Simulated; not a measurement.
Reaction (substitution at a C–C bond): `NCC(F)F` + `CCO` → `CCOC(F)F` + CH₃NH₂

Calculated with an electronic-structure code (gas phase, PBE0-D4/def2-TZVP geometries, no zero-point term in ΔE). CCSD(T)/CBS adds triple-zeta CCSD(T) − MP2 to the extrapolated MP2 energy (def2 sets, frozen cores). Functionals use def2-TZVPP. B3LYP here is the variant with VWN-RPA as its local correlation; programs differ in this. Each species was taken in one conformer, which may not be the lowest.

```json
{"level": "PBE-D4", "ΔE (kcal/mol)": "0.7", "difference from CCSD(T)/CBS": "-0.7"}
{"level": "r2SCAN-D4", "ΔE (kcal/mol)": "-0.1", "difference from CCSD(T)/CBS": "-1.5"}
{"level": "PBE0-D4", "ΔE (kcal/mol)": "0.6", "difference from CCSD(T)/CBS": "-0.8"}
{"level": "B3LYP-D4", "ΔE (kcal/mol)": "0.3", "difference from CCSD(T)/CBS": "-1.1"}
{"level": "ωB97X-V", "ΔE (kcal/mol)": "0.2", "difference from CCSD(T)/CBS": "-1.2"}
{"level": "PBE", "ΔE (kcal/mol)": "0.6", "difference from CCSD(T)/CBS": "-0.8"}
{"level": "r2SCAN", "ΔE (kcal/mol)": "-0.1", "difference from CCSD(T)/CBS": "-1.5"}
{"level": "PBE0", "ΔE (kcal/mol)": "0.5", "difference from CCSD(T)/CBS": "-0.9"}
{"level": "B3LYP", "ΔE (kcal/mol)": "0.1", "difference from CCSD(T)/CBS": "-1.3"}
{"level": "HF/def2-TZVPP", "ΔE (kcal/mol)": "-1.5", "difference from CCSD(T)/CBS": "-2.9"}
{"level": "SCS-MP2/def2-TZVPP", "ΔE (kcal/mol)": "0.6", "difference from CCSD(T)/CBS": "-0.8"}
{"level": "MP2/def2-QZVPP", "ΔE (kcal/mol)": "1.3", "difference from CCSD(T)/CBS": "-0.1"}
{"level": "SCS-MP2/def2-QZVPP", "ΔE (kcal/mol)": "1.0", "difference from CCSD(T)/CBS": "-0.4"}
{"level": "HF/CBS(def2)", "ΔE (kcal/mol)": "-1.6", "difference from CCSD(T)/CBS": "-3.0"}
{"level": "MP2/CBS(def2)", "ΔE (kcal/mol)": "1.7", "difference from CCSD(T)/CBS": "0.3"}
{"level": "CCSD/CBS(def2)", "ΔE (kcal/mol)": "1.5", "difference from CCSD(T)/CBS": "0.1"}
{"level": "CCSD(T)/CBS", "ΔE (kcal/mol)": "1.4", "difference from CCSD(T)/CBS": "0"}
```

Largest T1 diagnostic among the species: 0.011.

In def2-TZVPP, CCSD(T) changes the Hartree–Fock value by +2.0 kcal/mol (the triples alone add −0.0 kcal/mol) and MP2 changes it by +2.3 kcal/mol.

CCSD(T)/CBS has its own doubt, a few kJ/mol and more with outer-core shells, so smaller differences from it don't rank the levels.

Wall-clock times of runs on species here (7 to 12 atoms): PBE-D4/def2-TZVPP single point (4 runs), 1.1 to 2.8 s each; B3LYP-D4/def2-TZVPP single point (4 runs), 1.5 to 5.5 s each; r2SCAN-D4/def2-TZVPP single point (4 runs), 2.1 to 5.5 s each; PBE0-D4/def2-TZVP relaxation (4 runs), 4.4 to 26 s each; MP2/def2-QZVPP single point (4 runs), 4.9 to 33 s each; CCSD(T)/def2-TZVPP single point (4 runs), 7 s to 6.8 min each. They ran on 2 to 4 threads of Arm Neoverse V1 (where recorded). Some hosts were shared, and the program was a development build.
